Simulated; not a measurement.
Job for the program: U-CCSD(T)/cc-pVTZ on OH, 2S+1 = 2, a point of a bond scan (R = 1.319 Å).

Input:
```yaml
crystal:
  periodic: [false, false, false]
  atoms:
    - {symbol: O, position_ang: [-0.00000000, -0.00000000, -0.10853160]}
    - {symbol: H, position_ang: [0.00000000, 0.00000000, 1.21012737]}
basis:
  gaussian:
    orbitals: cc-pVTZ
magnetization: {spin_polarized: true, initial_magnetization: 1}
correlation: {method: ccsd_t, electrons: outside_noble_gas}
scf: {omitted_lower_state_checks: [cluster_reference]}
```

The head of its log:

```
WARN dft: RAYON_NUM_THREADS=1 ignored (pool sized by the plan → 1); use --threads N
Functional definition: HF
these checks for a lower state are left out or cut short: cluster_reference
integrals: 0.02 GiB planned
259 factors; integrals over basis functions are off by at most 1.3e-3 eV
mean field: 0.06 GiB planned
mean field evaluation 1: about -2049.6431 eV, gradient 1.2e1 eV
mean field evaluation 2: about -2049.6435 eV, gradient 1.2e1 eV
mean field evaluation 4: about -2050.3949 eV, gradient 1.7e0 eV
mean field evaluation 8: about -2050.4649 eV, gradient 3.6e-1 eV
mean field evaluation 16: about -2050.4806 eV, gradient 1.9e-6 eV
mean field evaluation 32: about -2046.4770 eV, gradient 9.6e-6 eV
mean field -2050.48063386 eV, -75.3537734286 hartree, gradient 1.9e-6 eV, S^2 0.898293; 5 other end points of the search recorded, 0 dependent functions left out
1 core orbitals not correlated
reference -2050.48063386 eV, -75.3537734286 hartree; 4, 3 occupied and 39, 40 virtual orbitals, 259 factors
```

### Question
Give the final energy of this run.

### Answer
-75.5848 hartree (reference determinant -75.3538, T1 diagnostic 0.047). Its determinant has ⟨S²⟩ = 0.90, a mixture of spin states.
